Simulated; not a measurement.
in.yaml

```yaml
crystal:
  periodic: [false, false, false]
  atoms:
    - {symbol: Al, position_ang: [0.000000, -0.100225, 0.690538]}
    - {symbol: C, position_ang: [0.000000, 0.082589, -1.266301]}
    - {symbol: H, position_ang: [0.000000, 1.250798, 1.564976]}
    - {symbol: H, position_ang: [0.000000, -0.865219, -1.806220]}
    - {symbol: H, position_ang: [0.880712, 0.656598, -1.577205]}
    - {symbol: H, position_ang: [-0.880712, 0.656598, -1.577205]}
basis:
  gaussian: {orbitals: STO-3G, fitting: {mean_field: def2-universal-jkfit}}
total_charge: 1
magnetization: {spin_polarized: true, initial_magnetization: 2}
hamiltonian: {xc: {name: r2SCAN}}
correlation: {method: ccsd_t, electrons: valence}
output: {forces: true}
```

```sh
$ dft run in.yaml --threads 1 --pin off --events-out ev --progress --plain --max-ram 2393MiB
```

Log:

```
275 factors; integrals over basis functions are off by at most 7.0e-3 eV
mean field evaluation 1: about -7589.8022 eV, gradient 2.5e1 eV
mean field evaluation 2: about -7589.8042 eV, gradient 2.5e1 eV
mean field evaluation 4: about -7595.2710 eV, gradient 3.9e0 eV
mean field evaluation 8: about -7595.4003 eV, gradient 4.7e-2 eV
mean field evaluation 16: about -7595.4003 eV, gradient 3.9e-6 eV
mean field evaluation 32: about -7572.4566 eV, gradient 8.7e0 eV
mean field -7595.40033560 eV, -279.1258139859 hartree, gradient 3.9e-6 eV, S^2 2.015199; 1 other end points of the search recorded, 0 dependent functions left out
6 core orbitals not correlated: weight in the atoms' cores, before any rotation towards them, 0.999 or more for the frozen orbitals, at most 0.000 for the correlated occupied ones
reference -7576.21178964 eV, -278.4206479283 hartree; 6, 4 occupied and 6, 8 virtual orbitals, 275 factors
second order -1.97442073 eV of doubles, -0.12413217 eV of singles
cycle   1  -2.58276926 eV  change   -5.2e-1 eV  update   6.3e-2
cycle   2  -2.90417884 eV  change   -3.2e-1 eV  update   2.9e-2
cycle   3  -2.92471984 eV  change   -2.1e-2 eV  update   7.9e-3
cycle   4  -2.92923700 eV  change   -4.5e-3 eV  update   2.6e-3
cycle   5  -2.92949597 eV  change   -2.6e-4 eV  update   9.4e-4
cycle   6  -2.92942627 eV  change    7.0e-5 eV  update   4.1e-4
cycle   7  -2.92974383 eV  change   -3.2e-4 eV  update   1.8e-4
cycle   8  -2.92970347 eV  change    4.0e-5 eV  update   7.9e-5
cycle   9  -2.92967115 eV  change    3.2e-5 eV  update   2.8e-5
cycle  10  -2.92967921 eV  change   -8.1e-6 eV  update   1.0e-5
cycle  11  -2.92968556 eV  change   -6.4e-6 eV  update   4.5e-6
cycle  12  -2.92968296 eV  change    2.6e-6 eV  update   1.4e-6
perturbative correction -0.02447967 eV, -0.0008996114 hartree
WARN: these amplitudes may be one of several solutions (largest doubles amplitude 0.11, level shift 0.50 eV)
the calculation of the forces begins
Total energy: -7579.16595227 eV, -278.5292114028 hartree
Atom 0 at     0.000000    -0.100225     0.690538 Å, force    -0.000000    -2.695560     2.191419 eV/Å
Atom 1 at     0.000000     0.082589    -1.266301 Å, force     0.000000     1.937784    -2.887200 eV/Å
Atom 2 at     0.000000     1.250798     1.564976 Å, force     0.000000     1.348969    -0.359192 eV/Å
Atom 3 at     0.000000    -0.865219    -1.806220 Å, force     0.000000    -1.421609     0.480629 eV/Å
Atom 4 at     0.880712     0.656598    -1.577205 Å, force     0.860105     0.415208     0.287172 eV/Å
Atom 5 at    -0.880712     0.656598    -1.577205 Å, force    -0.860105     0.415208     0.287172 eV/Å
Dipole moment:    -0.000000    -0.000034     0.324295 e Å
```

Forces (eV/Å):
```
Al   0.000 -2.696  2.191
C    0.000  1.938 -2.887
H    0.000  1.349 -0.359
H    0.000 -1.422  0.481
H    0.860  0.415  0.287
H   -0.860  0.415  0.287
```

Ran on 1 thread of Arm Neoverse V2, shared host: 3 s wall, 0.22 GiB peak host memory.
